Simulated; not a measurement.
**Rock-salt MgSe: width of the whole s-p valence band by level of theory**

No measured band width is used here.

**Question.** Put these levels in order of the width of the whole s-p valence band that they give for rock-salt MgSe, smallest first: Hartree–Fock, PBE-D3(BJ), dielectric-dependent PBE hybrid, revPBE, r²SCAN0.

**Answer.** revPBE (12.63 eV), PBE-D3(BJ) (13.03 eV), dielectric-dependent PBE hybrid (13.71 eV), r²SCAN0 (14.49 eV), Hartree–Fock (17.75 eV)

revPBE and PBE-D3(BJ) are at their own relaxed cells (21.39 and 19.94 Å³/atom), the other three levels at the measured cell (20.35 Å³/atom).

Widths are read from band energies on the run's k points.  Cutoffs and k meshes differ between the levels. The program's density-functional and Hartree–Fock values are scalar-relativistic unless marked +SOC, with PAW data made under PBE.
